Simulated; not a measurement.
`NC(=O)CCl` at its PBE0-D4/def2-TZVP geometry, where that method's forces vanish. The species carries charge 0 and has multiplicity 1.

```xyz
9

N     1.1750   -0.2685   -0.6431
C     0.3677    0.5599    0.0389
O     0.6443    1.7020    0.3362
C    -0.9891    0.0277    0.4662
Cl   -1.3593   -1.6565    0.0222
H     2.0754    0.0716   -0.9313
H     0.8926   -1.2075   -0.8611
H    -1.7529    0.6637    0.0222
H    -1.0537    0.1077    1.5498
```

Q: What forces (eV/Å) does r2SCAN-D4/def2-TZVPP give on these atoms? (Estimate.)

A: The calculation gave: 
```
N1   0.123 -0.141 -0.109
C2  -0.120 -0.206 -0.022
O3   0.085  0.426  0.119
C4  -0.028  0.236  0.098
Cl5 -0.083 -0.298 -0.071
H6   0.025  0.005 -0.010
H7   0.004 -0.031 -0.012
H8   0.001  0.001  0.014
H9  -0.008  0.008 -0.007
```

Wall times of runs on this molecule (9 atoms): PBE0-D4/def2-TZVPP single point, 4.4 s; PBE0-D4/def2-TZVP vibrational analysis, 3.4 min. They ran on 2 threads of Arm Neoverse V1. The hosts were shared, and the program was a development build.
